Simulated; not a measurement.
in.yaml

```yaml
crystal:
  periodic: [false, false, false]
  atoms:
    - {symbol: Si, position_ang: [0.000000, 0.000000, 0.000000]}
    - {symbol: Li, position_ang: [0.000000, 0.000000, 2.441500]}
basis:
  gaussian: {orbitals: cc-pVTZ}
total_charge: 1
magnetization: {spin_polarized: false, initial_magnetization: 2}
correlation: {method: ccsdt_q, electrons: outside_noble_gas}
```

```sh
$ dft run in.yaml --threads 1 --pin off --events-out ev --progress --plain --max-ram 2393MiB
```

Problem. Roughly how long does this take on 1 thread of Arm Neoverse V1, shared host, and how much host memory?

Solution. 18 s wall and 0.34 GiB.

```
694 factors; integrals over basis functions are off by at most 1.4e-7 eV
mean field evaluation 1: about -8057.4145 eV, gradient 5.9e0 eV
mean field evaluation 2: about -8057.4157 eV, gradient 5.9e0 eV
mean field evaluation 4: about -8057.5724 eV, gradient 4.0e-1 eV
mean field evaluation 8: about -8057.5758 eV, gradient 2.6e-3 eV
mean field evaluation 16: about -8056.9400 eV, gradient 5.4e0 eV
mean field evaluation 32: about -8056.7369 eV, gradient 5.8e-1 eV
mean field evaluation 64: about -8056.6561 eV, gradient 8.2e-5 eV
mean field evaluation 96: about -8057.5758 eV, gradient 4.1e-2 eV
mean field -8057.57584122 eV, -296.1104505439 hartree, gradient 4.3e-6 eV, S^2 2.000000; 9 other end points of the search recorded, 0 dependent functions left out
mean field evaluation 128: about -8057.3932 eV, gradient 5.7e0 eV
determinant -8057.57584122 eV, -296.1104505439 hartree, with singles and doubles -8059.73441707 eV, -296.1897767433 hartree
determinant -8056.65613815 eV, -296.0766520792 hartree, with singles and doubles -8058.90777975 eV, -296.1593983819 hartree
6 core orbitals not correlated: weight in the atoms' cores, before any rotation towards them, 1.000 or more for the frozen orbitals, at most 0.000 for the correlated occupied ones
reference -8057.57584122 eV, -296.1104505439 hartree; 3, 1 occupied and 55, 57 virtual orbitals, 694 factors
second order -1.56509388 eV of doubles, -0.06787969 eV of singles
cycle   1  -1.96871197 eV  change   -3.3e-1 eV  update   5.8e-2
cycle   2  -2.19593165 eV  change   -2.3e-1 eV  update   2.7e-2
cycle   3  -2.19914433 eV  change   -3.2e-3 eV  update   6.3e-3
cycle   4  -2.20604264 eV  change   -6.9e-3 eV  update   2.9e-3
cycle   5  -2.20534258 eV  change    7.0e-4 eV  update   1.1e-3
cycle   6  -2.20431023 eV  change    1.0e-3 eV  update   4.8e-4
cycle   7  -2.20454452 eV  change   -2.3e-4 eV  update   2.0e-4
cycle   8  -2.20465333 eV  change   -1.1e-4 eV  update   8.7e-5
cycle   9  -2.20463400 eV  change    1.9e-5 eV  update   3.8e-5
cycle  10  -2.20462775 eV  change    6.2e-6 eV  update   1.8e-5
cycle  11  -2.20462792 eV  change   -1.7e-7 eV  update   9.6e-6
cycle  12  -2.20463053 eV  change   -2.6e-6 eV  update   6.0e-6
cycle  13  -2.20463114 eV  change   -6.1e-7 eV  update   2.4e-6
cycle  14  -2.20463103 eV  change    1.1e-7 eV  update   1.4e-6
cycle  15  -2.20463086 eV  change    1.7e-7 eV  update   6.9e-7
cycle  16  -2.20463081 eV  change    5.2e-8 eV  update   2.1e-7
perturbative correction -0.00165272 eV, -0.0000607362 hartree
Total energy: -8059.78212475 eV, -296.1915299680 hartree
```

For the same geometry and basis full CI lies 0.3 meV lower.
